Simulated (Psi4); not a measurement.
# C4H6O2 (SMILES C=CC(=O)OC) at 3 levels

Wanted: a comparison of 3 runs (CAM-B3LYP/6-31G*, M06-2X/6-31G*, wB97X/6-31G*) of C4H6O2. Input form: a Python script.

The calculation is run with Psi4 1.11.

### 1 The structure to begin with

The species is C4H6O2 (12 atoms), meant as a singlet with charge 0. As SMILES, `C=CC(=O)OC`. One bond was lengthened or shortened from a relaxed shape.

Bond lengths: C1–C2 1.325 Å, C2–C3 1.478 Å, C3–O4 1.384 Å, C3–O5 1.341 Å, O5–C6 1.423 Å, C1–H7 1.084 Å, C1–H8 1.083 Å, C2–H9 1.084 Å, C6–H10 1.091 Å, C6–H11 1.088 Å, C6–H12 1.091 Å. Some angles: C1–C2–C3 120.5°, C2–C3–O4 125.8°, C2–C3–O5 110.7°, O4–C3–O5 123.5°, C3–O5–C6 115.1°, C1–C2–H9 122.5°, C3–C2–H9 117.0°, C2–C1–H7 120.1°, C2–C1–H8 121.6°, O5–C6–H10 110.6°.

### 2 Energy and forces at CAM-B3LYP/6-31G(d) (spherical functions) (run 1)

c4h6o2.xyz reads:

```xyz
12
C4H6O2
C     -2.122274     1.315277     0.123283
C     -0.831874     1.210377     0.407483
C     -0.066174     0.015277    -0.005817
O     -0.573100    -1.071600    -0.696400
O      1.213726     0.116077     0.380783
C      2.039126    -0.988023     0.029783
H     -2.626374     0.521177    -0.416517
H     -2.699474     2.183177     0.417783
H     -0.289974     1.979977     0.944683
H      2.064426    -1.119423    -1.053017
H      3.031026    -0.751523     0.408383
H      1.665226    -1.906623     0.484583
```

calc.py reads:

```python
import psi4

psi4.set_memory('1600 MB')
psi4.set_num_threads(1)
psi4.set_output_file('run.log', False)

with open('c4h6o2.xyz') as f:
    atoms = ''.join(f.readlines()[2:])
geom = psi4.geometry('0 1\n' + atoms + 'symmetry c1\nno_reorient\nno_com')

options = {'basis': '6-31G*', 'reference': 'rks', 'puream': True, 'e_convergence': 1e-09, 'd_convergence': 1e-08, 'scf_type': 'pk', 'dft_radial_points': 99, 'dft_spherical_points': 590}
psi4.set_options(options)

e, wfn = psi4.gradient("cam-b3lyp", molecule=geom, return_wfn=True)
psi4.oeprop(wfn, "LOWDIN_CHARGES", "MULLIKEN_CHARGES", "QUADRUPOLE")
print('gradient / Eh bohr^-1')
print(e.np.round(6))
print(f'energy = {wfn.energy():.10f} Eh')
```

Launch:

```bash
$ python calc.py
```

run.log:

```text
[...]
  Running in c1 symmetry.
[...]
  Nuclear repulsion =  223.570552885587603
[...]
  Multiplicity = 1
[...]
  Nalpha       = 23
  Nbeta        = 23
[...]
    Number of basis functions: 96
[...]
   @RKS iter   1:  -306.03787307998994   -8.74677e-01   7.76059e-03 ADIIS/DIIS
[...]
   @RKS iter  14:  -306.28621796134320   -1.81899e-12   2.82983e-09 DIIS
[...]
  @RKS Final Energy:  -306.28621796134320
   => Energetics <=
    Nuclear Repulsion Energy =            223.5705528855876025
    One-Electron Energy =                -859.3859549926861519
    Two-Electron Energy =                 359.3398435870076923
    DFT Exchange-Correlation Energy =     -29.8106594412523513
    Empirical Dispersion Energy =           0.0000000000000000
    VV10 Nonlocal Energy =                  0.0000000000000000
    Total Energy =                       -306.2862179613431977
[...]
  -Total Gradient:
     Atom            X                  Y                   Z
    ------   -----------------  -----------------  -----------------
       1        0.005247253912     0.000474517393     0.001608082067
       2       -0.002735853937     0.010171195975     0.004515877908
       3        0.044983755840     0.106847559824     0.066597559672
       4       -0.062758491861    -0.128992426507    -0.082633151625
       5        0.020174104506     0.007316622057     0.009042284630
       6       -0.004809601288     0.005197797725     0.001399693110
       7       -0.000022154566     0.000555392254     0.000284951900
       8        0.000853516466    -0.000938496511    -0.000259476915
       9       -0.001893330316     0.000626800826    -0.000170685742
      10        0.000937758606    -0.000331251664     0.000346378959
      11       -0.001001556584    -0.000784287649    -0.000672266132
      12        0.001031383971    -0.000138991622    -0.000055200198
[...]
 Multipole Moments:
 ------------------------------------------------------------------------------------
     Multipole            Electronic (a.u.)      Nuclear  (a.u.)        Total (a.u.)
 ------------------------------------------------------------------------------------
 L = 1.  Multiply by 2.5417464519 to convert [e a0] to [Debye]
 Dipole X            :         -0.3145731            0.7231755            0.4086024
 Dipole Y            :         -4.2155711            4.8755425            0.6599714
 Dipole Z            :         -2.5579113            3.0034438            0.4455324
 Magnitude           :                                                    0.8949957
 L = 2.  Multiply by 1.3450342976 to convert [e a0^2] to [Debye ang]
 Quadrupole XX       :       -382.2052492          360.8721072          -21.3331420
 Quadrupole XY       :        154.2565358         -158.7119479           -4.4554121
[...]
  Mulliken Charges: (a.u.)
   Center  Symbol    Alpha    Beta     Spin     Total
       1     C     3.14702  3.14702  0.00000 -0.29405
       2     C     3.06830  3.06830  0.00000 -0.13660
       3     C     2.72155  2.72155  0.00000  0.55690
       4     O     4.26754  4.26754  0.00000 -0.53507
       5     O     4.21048  4.21048  0.00000 -0.42097
       6     C     3.10686  3.10686  0.00000 -0.21371
       7     H     0.40304  0.40304  0.00000  0.19393
       8     H     0.41926  0.41926  0.00000  0.16148
       9     H     0.41767  0.41767  0.00000  0.16466
      10     H     0.41006  0.41006  0.00000  0.17989
      11     H     0.41811  0.41811  0.00000  0.16377
[...]
```

On the terminal:

```text
gradient / Eh bohr^-1
[[ 5.24700e-03  4.75000e-04  1.60800e-03]
 [-2.73600e-03  1.01710e-02  4.51600e-03]
 [ 4.49840e-02  1.06848e-01  6.65980e-02]
 [-6.27580e-02 -1.28992e-01 -8.26330e-02]
 [ 2.01740e-02  7.31700e-03  9.04200e-03]
 [-4.81000e-03  5.19800e-03  1.40000e-03]
 [-2.20000e-05  5.55000e-04  2.85000e-04]
 [ 8.54000e-04 -9.38000e-04 -2.59000e-04]
 [-1.89300e-03  6.27000e-04 -1.71000e-04]
 [ 9.38000e-04 -3.31000e-04  3.46000e-04]
 [-1.00200e-03 -7.84000e-04 -6.72000e-04]
 [ 1.03100e-03 -1.39000e-04 -5.50000e-05]]
energy = -306.2862179613 Eh
```

Wall time 45 s (1 thread of Intel Xeon Platinum 8488C (Sapphire Rapids), shared host); peak memory 0.97 GiB.

### 3 The energy at M06-2X/6-31G(d) (spherical functions) (run 2)

job.py reads:

```python
import psi4

psi4.set_memory(1600000000)
psi4.set_num_threads(1)
psi4.core.set_output_file('run.log', False)

geom = psi4.geometry("""
C     -4.01051662     2.48551331     0.23297111
C     -1.57201403     2.28728104     0.77003127
C     -0.12505074     0.02886935    -0.01099254
O     -1.08300204    -2.02503052    -1.31600527
O      2.29360973     0.21935374     0.71957558
C      3.85338967    -1.86709287     0.05628171
H     -4.96312756     0.98488179    -0.78710306
H     -5.10126654     4.12560661     0.78949545
H     -0.54797144     3.74161426     1.78519214
H      3.90119974    -2.11540289    -1.98991373
H      5.72780902    -1.42017265     0.77173202
H      3.14682108    -3.60299529     0.91572915
units bohr
symmetry c1
""")

psi4.set_options({
    'basis': '6-31G*',
    'puream': True,
    'e_convergence': 1e-09,
    'd_convergence': 1e-08,
    'scf_type': 'pk',
    'dft_radial_points': 99,
    'dft_spherical_points': 590,
})

E = psi4.energy('m06-2x')
print(f'm06-2x energy: {E:.10f} Eh')
```

Launch:

```bash
$ python job.py
```

run.log:

```text
[...]
  Running in c1 symmetry.
[...]
  Nuclear repulsion =  223.570553040875694
[...]
  Multiplicity = 1
[...]
  Nalpha       = 23
  Nbeta        = 23
[...]
    Number of basis functions: 96
[...]
   @RKS iter   1:  -306.07492671215311   -8.14997e-01   7.15718e-03 ADIIS/DIIS
[...]
   @RKS iter  14:  -306.29352729046968   -2.16005e-12   2.20081e-09 DIIS
[...]
    Orbital Energies [Eh]
    ---------------------
    Doubly Occupied:
       1A    -19.702257     2A    -19.619960     3A    -10.692721
       4A    -10.595874     5A    -10.566770     6A    -10.564861
       7A     -1.227309     8A     -1.056155     9A     -0.902941
      10A     -0.832037    11A     -0.715399    12A     -0.640616
      13A     -0.591976    14A     -0.563504    15A     -0.561271
      16A     -0.504182    17A     -0.484538    18A     -0.449632
      19A     -0.445980    20A     -0.420480    21A     -0.363469
      22A     -0.334234    23A     -0.331720
[...]
  @RKS Final Energy:  -306.29352729046968
   => Energetics <=
    Nuclear Repulsion Energy =            223.5705530408756943
    One-Electron Energy =                -859.1215713796696036
    Two-Electron Energy =                 348.9623730498403233
    DFT Exchange-Correlation Energy =     -19.7048820015160437
    Empirical Dispersion Energy =           0.0000000000000000
    VV10 Nonlocal Energy =                  0.0000000000000000
    Total Energy =                       -306.2935272904696831
[...]
 Multipole Moments:
 ------------------------------------------------------------------------------------
     Multipole            Electronic (a.u.)      Nuclear  (a.u.)        Total (a.u.)
 ------------------------------------------------------------------------------------
 L = 1.  Multiply by 2.5417464519 to convert [e a0] to [Debye]
 Dipole X            :         -0.7031610            1.1008240            0.3976631
 Dipole Y            :          0.1017843            0.5661456            0.6679299
 Dipole Z            :         -0.1312765            0.5780293            0.4467528
 Magnitude           :                                                    0.8965792
[...]
```

On the terminal:

```text
m06-2x energy: -306.2935272905 Eh
```

It took 56 s on 1 thread of Intel Xeon Platinum 8488C (Sapphire Rapids), shared host; peak memory 0.86 GiB.

### 4 Energy and forces at wB97X/6-31G(d) (spherical functions) (run 3)

job.py reads:

```python
import psi4

psi4.set_memory('1600 MB')
psi4.set_num_threads(1)
psi4.core.set_output_file('c4h6o2.out', False)

mol = psi4.geometry("""
C     -4.01051662     2.48551331     0.23297111
C     -1.57201403     2.28728104     0.77003127
C     -0.12505074     0.02886935    -0.01099254
O     -1.08300204    -2.02503052    -1.31600527
O      2.29360973     0.21935374     0.71957558
C      3.85338967    -1.86709287     0.05628171
H     -4.96312756     0.98488179    -0.78710306
H     -5.10126654     4.12560661     0.78949545
H     -0.54797144     3.74161426     1.78519214
H      3.90119974    -2.11540289    -1.98991373
H      5.72780902    -1.42017265     0.77173202
H      3.14682108    -3.60299529     0.91572915
units au
symmetry c1
""")

options = {'reference': 'rks', 'puream': True, 'e_convergence': 1e-09, 'd_convergence': 1e-08, 'scf_type': 'pk', 'dft_radial_points': 99, 'dft_spherical_points': 590}
psi4.set_options(options)

E, wfn = psi4.gradient('wb97x/6-31G*', molecule=mol, return_wfn=True)
psi4.oeprop(wfn, 'MULLIKEN_CHARGES', 'WIBERG_LOWDIN_INDICES', 'QUADRUPOLE')
print('gradient / Eh bohr^-1')
print(E.np.round(6))
print(f'energy = {wfn.energy():.10f} Eh')
```

Launch:

```bash
$ python job.py
```

c4h6o2.out (excerpt; [...] marks lines left out):

```text
[...]
  Running in c1 symmetry.
[...]
  Nuclear repulsion =  223.570553040875694
[...]
  Multiplicity = 1
[...]
  Nalpha       = 23
  Nbeta        = 23
[...]
    Number of basis functions: 96
[...]
   @RKS iter   1:  -306.13775459277053   -1.05343e+00   7.19136e-03 DIIS/ADIIS
[...]
   @RKS iter  14:  -306.34902071434192   -1.08002e-12   6.06670e-09 DIIS
[...]
  @RKS Final Energy:  -306.34902071434192
   => Energetics <=
    Nuclear Repulsion Energy =            223.5705530408756943
    One-Electron Energy =                -859.2804724897692950
    Two-Electron Energy =                 358.0138696472046718
    DFT Exchange-Correlation Energy =     -28.6529709126529575
    Empirical Dispersion Energy =           0.0000000000000000
    VV10 Nonlocal Energy =                  0.0000000000000000
    Total Energy =                       -306.3490207143419184
[...]
  -Total Gradient:
     Atom            X                  Y                   Z
    ------   -----------------  -----------------  -----------------
       1        0.005671021577     0.000659985030     0.001814467379
       2       -0.002553135195     0.008391868211     0.003649739448
       3        0.044709843015     0.112362089639     0.069356918964
       4       -0.063719817831    -0.131599458597    -0.084223170523
       5        0.019897262394     0.006373114646     0.008485555269
       6       -0.004137809424     0.005271699862     0.001611008054
       7        0.000374677963     0.001407035010     0.000826287334
       8        0.001204749162    -0.001656159571    -0.000536001079
       9       -0.002262827587    -0.000131886807    -0.000657250666
      10        0.000969886881    -0.000405115220     0.001044146832
      11       -0.001489861623    -0.001038692256    -0.000928664679
      12        0.001347976337     0.000344870344    -0.000450355404
[...]
```

On the terminal:

```text
gradient / Eh bohr^-1
[[ 0.005671  0.00066   0.001814]
 [-0.002553  0.008392  0.00365 ]
 [ 0.04471   0.112362  0.069357]
 [-0.06372  -0.131599 -0.084223]
 [ 0.019897  0.006373  0.008486]
 [-0.004138  0.005272  0.001611]
 [ 0.000375  0.001407  0.000826]
 [ 0.001205 -0.001656 -0.000536]
 [-0.002263 -0.000132 -0.000657]
 [ 0.00097  -0.000405  0.001044]
 [-0.00149  -0.001039 -0.000929]
 [ 0.001348  0.000345 -0.00045 ]]
energy = -306.3490207143 Eh
```

Wall time 43 s (1 thread of Intel Xeon Platinum 8488C (Sapphire Rapids), shared host); peak memory 0.97 GiB.

### 5 The series

```csv
run,level,task,energy (Eh),dipole moment (D),HOMO energy (eV),LUMO energy (eV),wall time
1,CAM-B3LYP/6-31G* (spherical functions),gradient,-306.286218,2.27,-8.73,-0.25,45 s
2,M06-2X/6-31G* (spherical functions),energy,-306.293527,2.28,-9.03,-0.57,56 s
3,wB97X/6-31G* (spherical functions),gradient,-306.349021,2.28,-9.80,0.76,43 s
```

### 6 Outcome

| quantity | value |
| --- | --- |
| run 3: total energy | -306.34902 Eh |
| run 3: dipole moment | 2.28 D |
| run 3: HOMO energy | -9.80 eV |
| run 3: LUMO energy | 0.76 eV |
| run 3: HOMO–LUMO gap | 10.56 eV |
| run 3: largest force on an atom | 8.677 eV/Å |

The dipole moment (its size) runs from 2.27 D (CAM-B3LYP/6-31G*) to 2.28 D (wB97X/6-31G*). The HOMO–LUMO gap runs from 8.45 eV (M06-2X/6-31G*) to 10.56 eV (wB97X/6-31G*). Totals of different functionals can't be ranked against each other. All runs together took 2.4 min, the longest 56 s.
